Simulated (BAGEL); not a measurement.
# CHClFN (SMILES [H]/N=C(/F)Cl): HF/def2-SVPD (density fitting with qzvpp-jkfit)

Aim: the vertical electron affinity of CHClFN at HF/def2-SVPD (density fitting with qzvpp-jkfit), from 2 runs. 

Program for the calculation: BAGEL 1.2.2.

## (1) The molecule

The species is CHClFN (5 atoms), meant as a singlet with charge 0. As SMILES, `[H]/N=C(/F)Cl`. The shape is that of a PBE0-D4/def2-TZVP optimisation.

Bond lengths: N1–C2 1.237 Å, C2–F3 1.314 Å, C2–Cl4 1.729 Å, N1–H5 1.013 Å. Angles: N1–C2–F3 121.4°, N1–C2–Cl4 128.7°, F3–C2–Cl4 110.0°, C2–N1–H5 112.7°.

## (2) The energy at HF/def2-SVPD (density fitting with qzvpp-jkfit)

calc.json reads:

```json
{ "bagel": [

{
  "title": "molecule",
  "basis": "def2-svpd.json",
  "df_basis": "qzvpp-jkfit",
  "angstrom": "true",
  "geometry": [
    { "atom": "N", "xyz": [    0.321100,    0.940500,    0.274400 ] },
    { "atom": "C", "xyz": [    0.137900,   -0.274600,    0.128500 ] },
    { "atom": "F", "xyz": [    0.810300,   -1.157400,    0.832100 ] },
    { "atom": "Cl", "xyz": [   -0.953500,   -1.081700,   -0.943200 ] },
    { "atom": "H", "xyz": [   -0.266000,    1.499600,   -0.333300 ] }
  ]
},
{ "title": "hf" },
{ "title": "print", "file": "orbitals.molden", "orbitals": "true" }

]}
```

The basis set def2-SVPD is read from a file made from the Basis Set Exchange's data (not shown).

The run is started by

```
$ BAGEL_NUM_THREADS=1 BAGEL calc.json > calc.out
```

What it wrote:

```text
* using 1 threads per process

  ===============================================================
  ===============================================================

  *** Geometry ***

  { "atom" : "N", "xyz" : [      0.606791,      1.777287,      0.518541 ] },
  { "atom" : "C", "xyz" : [      0.260593,     -0.518919,      0.242830 ] },
  { "atom" : "F", "xyz" : [      1.531245,     -2.187169,      1.572441 ] },
  { "atom" : "Cl", "xyz" : [     -1.801854,     -2.044117,     -1.782390 ] },
  { "atom" : "H", "xyz" : [     -0.502667,      2.833833,     -0.629846 ] },

  Number of auxiliary basis functions:      375

  Since a DF basis is specified, we compute 2- and 3-index integrals:
    o Being stored without compression. Storage requirement is 0.029 GB

  Number of basis functions:       98
  Number of electrons      :       40

    * METHOD: MOLECULE                             0.11

  *** RHF ***

  === Nuclear Repulsion ===
   151.8811509538

      * DIIS with orbital gradients will be used.

  === RHF iteration (def2-svpd.json) ===
      0       -651.30724960          0.01972599           0.03
      1       -651.44399976          0.01452624           0.03
      2       -651.52971278          0.00169016           0.03
      3       -651.53230787          0.00062862           0.03
      4       -651.53262356          0.00022771           0.03
      5       -651.53270081          0.00011677           0.03
      6       -651.53271587          0.00004317           0.03
      7       -651.53271838          0.00001142           0.03
      8       -651.53271850          0.00000391           0.03
      9       -651.53271851          0.00000189           0.03
     10       -651.53271852          0.00000070           0.03
     11       -651.53271852          0.00000022           0.03
     12       -651.53271852          0.00000011           0.03
     13       -651.53271852          0.00000005           0.03
     14       -651.53271852          0.00000002           0.03
     15       -651.53271852          0.00000001           0.04
    * SCF iteration converged.

    * Permanent dipole moment:
           (    0.529507,    -0.119086,     0.535958) a.u.

    * METHOD: HF                                   0.64

    * METHOD: PRINT                                0.02

  ===============================================================
```

Run time: 0.9 s. Hardware: 1 thread of Arm Neoverse V2, shared host.

## (3) The doublet anion

input.json reads:

```json
{ "bagel" : [

{
  "title" : "molecule",
  "basis" : "def2-svpd.json",
  "df_basis" : "qzvpp-jkfit",
  "angstrom" : true,
  "geometry" : [
    { "atom" : "N", "xyz" : [       0.321100,       0.940500,       0.274400 ] },
    { "atom" : "C", "xyz" : [       0.137900,      -0.274600,       0.128500 ] },
    { "atom" : "F", "xyz" : [       0.810300,      -1.157400,       0.832100 ] },
    { "atom" : "Cl", "xyz" : [      -0.953500,      -1.081700,      -0.943200 ] },
    { "atom" : "H", "xyz" : [      -0.266000,       1.499600,      -0.333300 ] }
  ]
},

{
  "title" : "uhf",
  "charge" : -1,
  "nopen" : 1
},

{
  "title" : "print",
  "file" : "orbitals.molden",
  "orbitals" : true
}

]}
```

The basis set def2-SVPD is read from a file made from the Basis Set Exchange's data (not shown).

The run is started by

```
$ BAGEL_NUM_THREADS=1 BAGEL input.json > input.out
```

What it wrote:

```text
* using 1 threads per process

  ===============================================================
  ===============================================================

  *** Geometry ***

  { "atom" : "N", "xyz" : [      0.606791,      1.777287,      0.518541 ] },
  { "atom" : "C", "xyz" : [      0.260593,     -0.518919,      0.242830 ] },
  { "atom" : "F", "xyz" : [      1.531245,     -2.187169,      1.572441 ] },
  { "atom" : "Cl", "xyz" : [     -1.801854,     -2.044117,     -1.782390 ] },
  { "atom" : "H", "xyz" : [     -0.502667,      2.833833,     -0.629846 ] },

  Number of auxiliary basis functions:      375

  Since a DF basis is specified, we compute 2- and 3-index integrals:
    o Being stored without compression. Storage requirement is 0.029 GB

  Number of basis functions:       98
  Number of electrons      :       40

    * METHOD: MOLECULE                             0.11

  *** Open-shell HF ***

  === Nuclear Repulsion ===
   151.8811509538

      * DIIS with orbital gradients will be used.

  === UHF iteration (def2-svpd.json) ===
      0       -651.17956651          0.04050646           0.07
      1       -651.35919752          0.02829272           0.07
      2       -651.41624841          0.01619040           0.07
      3       -651.44895888          0.00125946           0.08
      4       -651.44954479          0.00042861           0.08
      5       -651.44964298          0.00016556           0.07
      6       -651.44967880          0.00006947           0.07
      7       -651.44968914          0.00004007           0.07
      8       -651.44969310          0.00001489           0.07
      9       -651.44969383          0.00000804           0.07
     10       -651.44969400          0.00000380           0.07
     11       -651.44969405          0.00000243           0.08
     12       -651.44969406          0.00000143           0.08
     13       -651.44969407          0.00000068           0.08
     14       -651.44969407          0.00000038           0.07
     15       -651.44969407          0.00000015           0.07
     16       -651.44969407          0.00000011           0.07
     17       -651.44969407          0.00000006           0.07
     18       -651.44969407          0.00000004           0.07
     19       -651.44969407          0.00000004           0.07
     20       -651.44969407          0.00000003           0.07
     21       -651.44969407          0.00000002           0.08
     22       -651.44969407          0.00000001           0.08
     23       -651.44969407          0.00000001           0.08
    * SCF iteration converged.

    * S^2 (UHF) is 0.7675

    * Permanent dipole moment:
           (    0.630517,     0.893072,     0.605584) a.u.

    * METHOD: UHF                                  1.88

    * METHOD: PRINT                                0.02

  ===============================================================
```

Wall time 2.1 s (1 thread of Arm Neoverse V2, shared host).

## (4) What came out

At HF/def2-SVPD (density fitting with qzvpp-jkfit):

```
                                         quantity          value
                     singlet CHClFN: total energy  -651.53272 Eh
                    singlet CHClFN: dipole moment         1.94 D
                      singlet CHClFN: HOMO energy      -12.46 eV
                      singlet CHClFN: LUMO energy        2.56 eV
                    singlet CHClFN: HOMO–LUMO gap       15.02 eV
                      doublet anion: total energy  -651.44969 Eh
                              doublet anion: ⟨S²⟩          0.767
vertical electron affinity (to the doublet anion)      -2.259 eV
```

The anion lies 2.26 eV (218 kJ/mol) above the neutral: the electron isn't bound at this level, and such a value depends on the basis. Hartree–Fock misses the correlation that binds many anions.
